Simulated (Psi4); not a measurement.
# HNO3 (nitric acid) at PBE0/cc-pVDZ (sweep point 4), part 2 of 2

Psi4 1.11.

## (3) The triplet

File hno3.inp:

```
memory 1.6 GB

molecule {
  0 3
  O      1.318740    -0.318760     0.748000
  N      0.260500    -0.302640     0.238440
  O     -0.568430    -1.146740     0.163380
  O     -0.063720     0.904390    -0.372480
  H     -0.947090     0.863740    -0.777330
  symmetry c1
}

set {
  basis                cc-pVDZ
  reference            uks
  puream               true
  scf_type             pk
  dft_radial_points    50
  dft_spherical_points 194
  maxiter              150
}

result = energy("pbe0")
print_variables()
```

On the command line:

```sh
$ psi4 -n 1 hno3.inp hno3.out
```

hno3.out:

```text
Psi4 1.11 release

   => Loading Basis Set <=

    Name: CC-PVDZ
    Role: ORBITAL
    Keyword: BASIS

         ---------------------------------------------------------
                                   SCF
                              UKS Reference
                        1 Threads,   1525 MiB Core
         ---------------------------------------------------------

  ==> Geometry <==

    Molecular point group: c1
    Full point group: C1

    Geometry (in Angstrom), charge = 0, multiplicity = 3:

       Center              X                  Y                   Z               Mass
    ------------   -----------------  -----------------  -----------------  -----------------
         O            1.101657554794    -0.122836956782     0.570604559487    15.994914619570
         N            0.043417554794    -0.106716956782     0.061044559487    14.003074004430
         O           -0.785512445206    -0.950816956782    -0.014015440513    15.994914619570
         O           -0.280802445206     1.100313043218    -0.549875440513    15.994914619570
         H           -1.164172445206     1.059663043218    -0.954725440513     1.007825032230

  Running in c1 symmetry.

  Rotational constants: A =      0.45331  B =      0.40993  C =      0.21527 [cm^-1]
  Rotational constants: A =  13589.99380  B =  12289.42403  C =   6453.51443 [MHz]
  Nuclear repulsion =  128.106397816825250

  Charge       = 0
  Multiplicity = 3
  Electrons    = 32
  Nalpha       = 17
  Nbeta        = 15

  ==> Algorithm <==

  SCF Algorithm Type is PK.
  DIIS enabled.
  MOM disabled.
  Fractional occupation disabled.
  Guess Type is SAD.
  Energy threshold   = 1.00e-06
  Density threshold  = 1.00e-06
  Integral threshold = 1.00e-12

  ==> Primary Basis <==

  Basis Set: CC-PVDZ
    Blend: CC-PVDZ
    Number of shells: 27
    Number of basis functions: 61
    Number of Cartesian functions: 65
    Spherical Harmonics?: true
    Max angular momentum: 2

  ==> DFT Potential <==

   => LibXC <=

    Version 7.1.2

   => Composite Functional: PBE0 <=

    PBE0 Hyb-GGA Exchange-Correlation Functional

    Deriv               =              1
    GGA                 =           TRUE
    Meta                =          FALSE

    Exchange Hybrid     =           TRUE
    MP2 Hybrid          =          FALSE

   => Exchange Functionals <=

    0.7500   Perdew, Burke & Ernzerhof

   => Exact (HF) Exchange <=

    0.2500               HF

   => Correlation Functionals <=

    1.0000   Perdew, Burke & Ernzerhof

   => LibXC Density Thresholds  <==

    XC_HYB_GGA_XC_PBEH:  1.00E-15

   => Molecular Quadrature <=

    Radial Scheme          =       TREUTLER
    Pruning Scheme         =           NONE
    Nuclear Scheme         =       TREUTLER

    Blocking Scheme        =         OCTREE
    BS radius alpha        =              1
    Pruning alpha          =              1
    Radial Points          =             50
    Spherical Points       =            194
    Total Points           =          47131
    Total Blocks           =            432
    Max Points             =            254
    Max Functions          =             61
    Weights Tolerance      =       1.00E-15

  ==> Integral Setup <==

  Using in-core PK algorithm.
   Calculation information:
      Number of atoms:                   5
      Number of AO shells:              27
      Number of primitives:             93
      Number of atomic orbitals:        65
      Number of basis functions:        61

      Integral cutoff                 1.00e-12
      Number of threads:                 1

  Performing in-core PK
  Using 3577772 doubles for integral storage.
  We computed 71526 shell quartets total.
  Whereas there are 71631 unique shell quartets.

  ==> DiskJK: Disk-Based J/K Matrices <==

    J tasked:                  Yes
    K tasked:                  Yes
    wK tasked:                  No
    Memory [MiB]:             1065
    Schwarz Cutoff:          1E-12

  Cached 100.0% of DFT collocation blocks in 0.077 [GiB].

  Minimum eigenvalue in the overlap matrix is 7.5704061052E-03.
  Reciprocal condition number of the overlap matrix is 1.9319436134E-03.
    Using symmetric orthogonalization.

  ==> Pre-Iterations <==

  SCF Guess: Superposition of Atomic Densities via on-the-fly atomic UHF (no occupation information).

   -------------------------
    Irrep   Nso     Nmo
   -------------------------
     A         61      61
   -------------------------
    Total      61      61
   -------------------------

  ==> Iterations <==

                        Total Energy        Delta E     RMS |[F,P]|

   @UKS iter SAD:  -280.50031942780538   -2.80500e+02   0.00000e+00
   @UKS iter   1:  -280.34852991334753    1.51790e-01   8.66676e-03 ADIIS/DIIS
   @UKS iter   2:  -280.24343948660464    1.05090e-01   1.23809e-02 ADIIS/DIIS
   @UKS iter   3:  -280.41767779777854   -1.74238e-01   4.68462e-03 ADIIS/DIIS
   @UKS iter   4:  -280.44643442593537   -2.87566e-02   1.71985e-03 ADIIS/DIIS
   @UKS iter   5:  -280.45048174578176   -4.04732e-03   3.89488e-04 ADIIS/DIIS
   @UKS iter   6:  -280.45073107264932   -2.49327e-04   2.01865e-04 ADIIS/DIIS
   @UKS iter   7:  -280.45078672866140   -5.56560e-05   9.53576e-05 DIIS
   @UKS iter   8:  -280.45080302445467   -1.62958e-05   5.69805e-05 DIIS
   @UKS iter   9:  -280.45081120237302   -8.17792e-06   3.70437e-05 DIIS
   @UKS iter  10:  -280.45081564491642   -4.44254e-06   1.84523e-05 DIIS
   @UKS iter  11:  -280.45081676558920   -1.12067e-06   6.36536e-06 DIIS
   @UKS iter  12:  -280.45081692615736   -1.60568e-07   3.99105e-07 DIIS
  Energy and wave function converged.

  ==> Post-Iterations <==

   Electrons on quadrature grid:
      Nalpha   =   17.0000019749 ; deviation = 1.975e-06
      Nbeta    =   15.0000068168 ; deviation = 6.817e-06
      Ntotal   =   32.0000087918 ; deviation = 8.792e-06

   @Spin Contamination Metric:   1.360430022E-02
   @S^2 Expected:                2.000000000E+00
   @S^2 Observed:                2.013604300E+00
   @S   Expected:                1.000000000E+00
   @S   Observed:                1.000000000E+00

    Orbital Energies [Eh]
    ---------------------

    Alpha Occupied:

       1A    -19.318283     2A    -19.300338     3A    -19.287410
       4A    -14.601485     5A     -1.356079     6A     -1.179315
       7A     -1.104908     8A     -0.730519     9A     -0.641190
      10A     -0.626225    11A     -0.587991    12A     -0.496303
      13A     -0.408458    14A     -0.406300    15A     -0.396373
      16A     -0.383830    17A     -0.161757

    Alpha Virtual:

      18A      0.047555    19A      0.121313    20A      0.285172
      21A      0.406318    22A      0.569372    23A      0.687221
      24A      0.698219    25A      0.708766    26A      0.814739
      27A      0.842069    28A      0.852122    29A      0.915797
      30A      0.931687    31A      0.933957    32A      1.008219
      33A      1.019556    34A      1.054020    35A      1.118026
      36A      1.270735    37A      1.485503    38A      1.545067
      39A      1.570539    40A      1.661888    41A      1.856317
      42A      2.007022    43A      2.051502    44A      2.064296
      45A      2.151117    46A      2.295432    47A      2.493522
      48A      2.514183    49A      2.533912    50A      2.634452
      51A      2.710946    52A      2.781936    53A      2.844664
      54A      3.019598    55A      3.256292    56A      3.295656
      57A      3.301666    58A      3.426695    59A      3.471066
      60A      3.644281    61A      3.783877

    Beta Occupied:

       1A    -19.296150     2A    -19.285209     3A    -19.279596
       4A    -14.584725     5A     -1.317419     6A     -1.133889
       7A     -1.092989     8A     -0.701343     9A     -0.594156
      10A     -0.557872    11A     -0.552575    12A     -0.462983
      13A     -0.361736    14A     -0.341830    15A     -0.336201

    Beta Virtual:

      16A     -0.217339    17A      0.016031    18A      0.053970
      19A      0.147435    20A      0.329248    21A      0.429060
      22A      0.578580    23A      0.713349    24A      0.724136
      25A      0.730199    26A      0.842234    27A      0.853517
      28A      0.873338    29A      0.931845    30A      0.945887
      31A      0.963513    32A      1.044202    33A      1.054322
      34A      1.077784    35A      1.131875    36A      1.278760
      37A      1.492666    38A      1.577403    39A      1.600769
      40A      1.685545    41A      1.871881    42A      2.026537
      43A      2.075459    44A      2.076719    45A      2.172342
      46A      2.327865    47A      2.554257    48A      2.567601
      49A      2.597498    50A      2.700813    51A      2.731138
      52A      2.797456    53A      2.855563    54A      3.053118
      55A      3.277148    56A      3.324288    57A      3.330024
      58A      3.452671    59A      3.494158    60A      3.665852
      61A      3.799902

    Final Occupation by Irrep:
              A
    DOCC [    15 ]
    SOCC [     2 ]
    NA   [    17 ]
    NB   [    15 ]

  @UKS Final Energy:  -280.45081692615736

   => Energetics <=

    Nuclear Repulsion Energy =            128.1063978168252504
    One-Electron Energy =                -638.4852924239503409
    Two-Electron Energy =                 254.8083766617090760
    DFT Exchange-Correlation Energy =     -24.8802989807413724
    Empirical Dispersion Energy =           0.0000000000000000
    VV10 Nonlocal Energy =                  0.0000000000000000
    Total Energy =                       -280.4508169261573585

  UHF NO Occupations:
  HONO-2 :   15  A 1.9955225
  HONO-1 :   16  A 1.0000000
  HONO-0 :   17  A 1.0000000
  LUNO+0 :   18  A 0.0044775
  LUNO+1 :   19  A 0.0007891
  LUNO+2 :   20  A 0.0006218
  LUNO+3 :   21  A 0.0003657

Computation Completed

Properties will be evaluated at   0.000000,   0.000000,   0.000000 [a0]

Properties computed using the SCF density matrix

 Multipole Moments:

 ------------------------------------------------------------------------------------
     Multipole            Electronic (a.u.)      Nuclear  (a.u.)        Total (a.u.)
 ------------------------------------------------------------------------------------

 L = 1.  Multiply by 2.5417464519 to convert [e a0] to [Debye]
 Dipole X            :          0.3792666           -1.0913324           -0.7120658
 Dipole Y            :         -0.7463242            0.9938398            0.2475156
 Dipole Z            :          0.4627924           -0.8951710           -0.4323786
 Magnitude           :                                                    0.8690529

 ------------------------------------------------------------------------------------

	total time  =          4 seconds =       0.07 minutes

  Variable Map:
  ----------------------------------------------------------------------------
  "CURRENT ENERGY"              =>    -280.450816926157
  "CURRENT REFERENCE ENERGY"    =>    -280.450816926157
  "DD SOLVATION ENERGY"         =>       0.000000000000
  "DFT FUNCTIONAL TOTAL ENERGY" =>    -280.450816926157
  "DFT TOTAL ENERGY"            =>    -280.450816926157
  "DFT VV10 ENERGY"             =>       0.000000000000
  "DFT XC ENERGY"               =>     -24.880298980741
  "GRID ELECTRONS ALPHA"        =>      17.000001974933
  "GRID ELECTRONS BETA"         =>      15.000006816826
  "GRID ELECTRONS TOTAL"        =>      32.000008791759
  "NUCLEAR REPULSION ENERGY"    =>     128.106397816825
  "ONE-ELECTRON ENERGY"         =>    -638.485292423950
  "PCM POLARIZATION ENERGY"     =>       0.000000000000
  "PE ENERGY"                   =>       0.000000000000
  "SCF ITERATION ENERGY"        =>    -280.450816926157
  "SCF ITERATIONS"              =>      12.000000000000
  "SCF TOTAL ENERGY"            =>    -280.450816926157
  "TWO-ELECTRON ENERGY"         =>     254.808376661709
  "XC GRID RADIAL POINTS"       =>      50.000000000000
  "XC GRID SPHERICAL POINTS"    =>     194.000000000000
  "XC GRID TOTAL POINTS"        =>   47131.000000000000

  Array Variable Map:
  ----------------------------------------------------------------------------
  "CURRENT DIPOLE"              =>      -0.712065829963 ... -0.432378569667 1 by 3
  "SCF DIPOLE"                  =>      -0.712065829963 ... -0.432378569667 1 by 3
  "SCF TOTAL ENERGIES"          =>    -280.500319427805 ... -280.450816926157 1 by 13

    Psi4 run time: 0:00:04.23
```

Run time: 6 s. Hardware: 1 thread of Intel Xeon Platinum 8488C (Sapphire Rapids), shared host; peak memory 0.33 GiB.

## (4) What came out

The summary covers parts 1 to 2.

At PBE0/cc-pVDZ (sweep point 4):

| quantity | value |
| --- | --- |
| singlet: total energy | -280.62128 Eh |
| singlet: dipole moment | 2.43 D |
| singlet: HOMO energy | -9.10 eV |
| singlet: LUMO energy | -1.31 eV |
| singlet: HOMO–LUMO gap | 7.78 eV |
| triplet: total energy | -280.45082 Eh |
| triplet: dipole moment | 2.21 D |
| triplet: HOMO energy (highest over α and β) | -4.40 eV |
| triplet: ⟨S²⟩ | 2.014 |
| vertical energy of the triplet above the singlet | 4.639 eV |

At this shape the triplet lies 4.64 eV (107 kcal/mol) above the singlet.
